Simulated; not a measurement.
A run for the program: R-CCSD(T)/aug-cc-pVDZ on H2O (SMILES O) with ghost functions, monomers drawn apart or pushed together.

Input:
```yaml
crystal:
  periodic: [false, false, false]
  atoms:
    - {symbol: O, position_ang: [0.05202786, 0.09329503, 2.82618434]}
    - {symbol: H, position_ang: [0.79680867, -0.52412869, 2.80010325]}
    - {symbol: H, position_ang: [-0.69593307, -0.38459656, 3.21187339]}
basis:
  gaussian:
    orbitals: aug-cc-pVDZ
    ghost_atoms:
      - {symbol: B, position_ang: [-0.32077891, 0.54307438, 1.32237923]}
      - {symbol: F, position_ang: [-0.58585563, -0.69212587, 0.77599864]}
      - {symbol: H, position_ang: [0.71386174, 1.04776723, 0.98142700]}
      - {symbol: H, position_ang: [-1.28113066, 1.23265026, 1.53135889]}
magnetization: {spin_polarized: false}
correlation: {method: ccsd_t, electrons: outside_noble_gas}
scf: {lower_state_search: off}
```

The head of its log:

```
WARN dft: RAYON_NUM_THREADS=1 ignored (pool sized by the plan → 1); use --threads N
Functional definition: HF
these checks for a lower state are left out or cut short: stability, starts, cluster_reference, orbital_swaps, neighbouring_geometries, increment
integrals: 0.12 GiB planned
796 factors; integrals over basis functions are off by at most 7.8e-4 eV
mean field: 0.14 GiB planned
mean field evaluation 1: about -2067.3213 eV, gradient 3.3e1 eV
mean field evaluation 2: about -2067.3208 eV, gradient 3.3e1 eV
mean field evaluation 4: about -2069.1839 eV, gradient 1.5e0 eV
mean field evaluation 8: about -2069.1918 eV, gradient 6.0e-4 eV
mean field -2069.19178209 eV, -76.0413954431 hartree, gradient 2.3e-6 eV, S^2 0.000000; 0 other end points of the search recorded, 0 dependent functions left out
1 core orbitals not correlated
reference -2069.19178209 eV, -76.0413954431 hartree; 4, 4 occupied and 100, 100 virtual orbitals, 796 factors
```

Q: Give the final energy of this run.

A: -76.2765 hartree (reference determinant -76.0414, T1 diagnostic 0.012).
